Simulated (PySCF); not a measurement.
# N2 (nitrogen): CISD/STO-3G

Aim: the energy change on altering one bond length of N2 (nitrogen) at CISD/STO-3G, from 2 runs. Input form: a Python script.

The results are computed with PySCF 2.14.0.

15 further runs of the same task are left out: 6 that didn't finish, 9 set aside as unsound or not needed.

### 1 Starting point

N2: 2 atoms, total charge 0, spin state singlet. SMILES: `N#N`. The coordinates come from a PBE0-D4/def2-TZVP relaxation.

Bond lengths: N1–N2 1.090 Å.

### 2 The energy at CISD/STO-3G

Input file run.py:

```python
from pyscf import gto, ci

mol = gto.M(
    atom='''
N        0.465500      -0.150300       0.239800
N       -0.465500       0.150300      -0.239800
''',
    max_memory=1860,
    verbose=3,
    charge=0,
    basis='sto-3g',
    spin=0,
)

hf = mol.RHF()
hf.conv_tol = 1e-10
hf.kernel()
if not hf.converged:
    hf = hf.newton().run(hf.mo_coeff, hf.mo_occ)

cisd = ci.CISD(hf, frozen=2)
cisd.kernel()
e_tot = cisd.e_tot
print(f'total energy: {e_tot:.8f} hartree')
```

On the command line:

```sh
$ OMP_NUM_THREADS=1 python run.py
```

Log:

```text
converged SCF energy = -107.493380274885
E(RCISD) = -107.6357228889344  E_corr = -0.1423426140490127
total energy: -107.63572289 hartree
```

Run time: 0.74 s. Hardware: 1 thread of Arm Neoverse V1, shared host; peak memory 0.12 GiB.

### 3 The distorted shape

Input file input.py:

```python
from pyscf import gto, scf, ci

system = gto.M(
    atom='''
N      0.651726    -0.210428     0.335733
N     -0.465500     0.150300    -0.239800
''',
    verbose=3,
    charge=0,
    basis='sto-3g',
    max_memory=1860,
)

calc0 = scf.RHF(system)
calc0.conv_tol = 1e-10
calc0.kernel()
if not calc0.converged:
    calc0 = calc0.newton().run(calc0.mo_coeff, calc0.mo_occ)

cisd = ci.CISD(calc0, frozen=2)
cisd.kernel()
etot = cisd.e_tot
print(f'total energy: {etot:.8f} hartree')
```

On the command line:

```sh
$ OMP_NUM_THREADS=1 python input.py
```

Log:

```text
converged SCF energy = -107.4287275449
E(RCISD) = -107.6280084354162  E_corr = -0.1992808905160754
total energy: -107.62800844 hartree
```

Wall time 0.62 s (1 thread of Arm Neoverse V1, shared host); peak memory 0.1 GiB.

### 4 What came out

Level: CISD/STO-3G, 2 core orbitals frozen.

| quantity | value |
| --- | --- |
| first shape: total energy | -107.63572 Eh |
| first shape: dipole moment (Hartree–Fock density) | 0.00 D |
| first shape: HOMO energy (Hartree–Fock orbitals) | -14.74 eV |
| first shape: LUMO energy (Hartree–Fock orbitals) | 7.75 eV |
| first shape: HOMO–LUMO gap (Hartree–Fock orbitals) | 22.49 eV |
| first shape: correlation energy (2 core orbitals frozen) | -142.3 mEh |
| distorted shape: total energy | -107.62801 Eh |
| distorted shape: dipole moment (Hartree–Fock density) | 0.00 D |
| distorted shape: HOMO energy (Hartree–Fock orbitals) | -12.21 eV |
| distorted shape: LUMO energy (Hartree–Fock orbitals) | 5.48 eV |
| distorted shape: HOMO–LUMO gap (Hartree–Fock orbitals) | 17.69 eV |
| distorted shape: correlation energy (2 core orbitals frozen) | -199.3 mEh |
| energy change with the N1–N2 bond stretched from 1.090 to 1.308 Å | 0.210 eV |

With the N1–N2 bond stretched from 1.090 to 1.308 Å the energy rises by 0.21 eV (20.3 kJ/mol). The first shape isn't relaxed at this level, so the change isn't measured from a minimum. The minimal basis adds a large error of its own.
